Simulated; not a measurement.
Mulliken charges of C$_{3}$H$_{2}$O (`C=C=C=O`) from ωB97M-V/def2-TZVPP (PBE0-D4/def2-TZVP geometry).

| atom | x (Å) | y (Å) | z (Å) | charge (e) |
| --- | --- | --- | --- | --- |
| C1 | -0.399 | 0.967 | -0.064 | -0.179 |
| C2 | 0.075 | -0.193 | 0.345 | -0.214 |
| C3 | 0.566 | -1.359 | 0.096 | 0.312 |
| O4 | 1.014 | -2.432 | 0.055 | -0.180 |
| H5 | -0.483 | 1.227 | -1.119 | 0.126 |
| H6 | -0.731 | 1.726 | 0.641 | 0.135 |

Question: By hand: the dipole of these point charges (1 e Å = 4.8032 D).

Answer: Σ q r = (-0.110, 0.270, -0.097) e Å, of length 0.307 e Å = 1.47 D.

Question: How does the dipole of the full density compare? (An estimate is asked.)

Answer: Computed: (-0.181, 0.445, -0.167) e Å, 2.44 D; the point charges give 0.60 times that, at 1° from its direction.

Point charges leave out the atoms' own dipoles, such as those of lone pairs, and Mulliken's split depends on the basis, so the two needn't agree.

Wall times of runs on this molecule (6 atoms): PBE0-D4/def2-TZVPP single point, 1.2 s; PBE0-D4/def2-TZVP vibrational analysis, 38 s. They ran on 2 threads of AMD EPYC 7R32. The hosts were shared with other jobs. The program was a development build.
